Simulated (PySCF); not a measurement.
# OF (Oxygen monofluoride): UCCSD(T)/aug-cc-pVTZ

Aim: the vertical electron affinity of OF (Oxygen monofluoride) at UCCSD(T)/aug-cc-pVTZ, from 2 runs. The job is set up through a Python script.

The results are computed with PySCF 2.14.0.

1 further run of the same task is left out (set aside as unsound or not needed). Runs told in other sessions of the task aren't counted.

## Step 1: Starting point

OF has 2 atoms, charge 0, and is taken as a doublet. As SMILES, `[O]F`. Geometry: relaxed at GFN2-xTB.

Bond lengths: O1–F2 1.298 Å.

## Step 2: The energy at UCCSD(T)/aug-cc-pVTZ

File input.py:

```python
from pyscf import gto, cc

molecule = gto.Mole()
molecule.atom = [
    ('O', (0.000000, 0.000000, 0.000000)),
    ('F', (0.000000, 0.000000, 1.298450)),
]
molecule.max_memory = 1860
molecule.verbose = 3
molecule.charge = 0
molecule.basis = 'aug-cc-pvtz'
molecule.spin = 1
molecule.build()

myscf = molecule.UHF()
myscf.conv_tol = 1e-10
myscf.kernel()
if not myscf.converged:
    myscf = myscf.newton().run(myscf.mo_coeff, myscf.mo_occ)

mycc = cc.CCSD(myscf, frozen=2)
mycc.kernel()
e_t = mycc.ccsd_t()
e_final = mycc.e_tot + e_t
print('Final energy', e_final)
```

Launch:

```
$ OMP_NUM_THREADS=1 python input.py
```

The log of the run:

```text
converged SCF energy = -174.196284068552  <S^2> = 0.76091453  2S+1 = 2.0108849
E(UCCSD) = -174.6652891705527  E_corr = -0.4690051020004121
UCCSD(T) correction = -0.016882099167483
Final energy -174.6821712697202
```

Wall time 43 s (1 thread of Intel Xeon 6975P-C (Granite Rapids), shared host); peak memory 3 GiB.

## Step 3: The singlet anion

File run.py:

```python
from pyscf import gto, scf, cc

system = gto.M(
    atom='''
O      0.000000     0.000000     0.000000
F      0.000000     0.000000     2.453715
''',
    charge=-1,
    verbose=3,
    basis='aug-cc-pvtz',
    unit='bohr',
    spin=0,
    max_memory=1860,
)

hf = scf.RHF(system)
hf.conv_tol = 1e-10
hf.kernel()
if not hf.converged:
    hf = hf.newton().run(hf.mo_coeff, hf.mo_occ)

mycc = cc.CCSD(hf, frozen=2)
mycc.kernel()
e_t = mycc.ccsd_t()
etot = mycc.e_tot + e_t
print('E(%s) = %.9f' % ('CCSD(T)', etot))
```

Launch:

```
$ OMP_NUM_THREADS=1 python run.py
```

The log of the run:

```text
converged SCF energy = -174.203133890063
E(CCSD) = -174.7187883988848  E_corr = -0.515654508821536
CCSD(T) correction = -0.0191892833668683
E(CCSD(T)) = -174.737977682
```

Wall time 9 s (1 thread of Intel Xeon 6975P-C (Granite Rapids), shared host); peak memory 0.47 GiB.

## Step 4: Summary of results

Level: UCCSD(T)/aug-cc-pVTZ, 2 core orbitals frozen.

```
                                                              quantity          value
                                              doublet OF: total energy  -174.68217 Eh
                      doublet OF: dipole moment (Hartree–Fock density)         0.25 D
doublet OF: HOMO energy (Hartree–Fock orbitals) (highest over α and β)      -14.43 eV
 doublet OF: LUMO energy (Hartree–Fock orbitals) (lowest over α and β)        1.70 eV
               doublet OF: correlation energy (2 core orbitals frozen)     -485.9 mEh
                                            doublet OF: (T) correction     -16.88 mEh
                         doublet OF: ⟨S²⟩ of the reference determinant          0.761
                                             doublet OF: T1 diagnostic          0.027
                                           singlet anion: total energy  -174.73798 Eh
                    singlet anion: HOMO energy (Hartree–Fock orbitals)       -3.10 eV
                    singlet anion: LUMO energy (Hartree–Fock orbitals)        7.69 eV
  singlet anion: HOMO–LUMO gap (to an unbound level, set by the basis)       10.79 eV
            singlet anion: correlation energy (2 core orbitals frozen)     -534.8 mEh
                                         singlet anion: (T) correction     -19.19 mEh
                                          singlet anion: T1 diagnostic          0.019
                     vertical electron affinity (to the singlet anion)       1.519 eV
```

At fixed nuclei the extra electron is bound by 1.52 eV (35 kcal/mol). The triples (doublet OF) make up 3.5 % of the correlation energy. The triples (singlet anion) make up 3.6 % of the correlation energy.
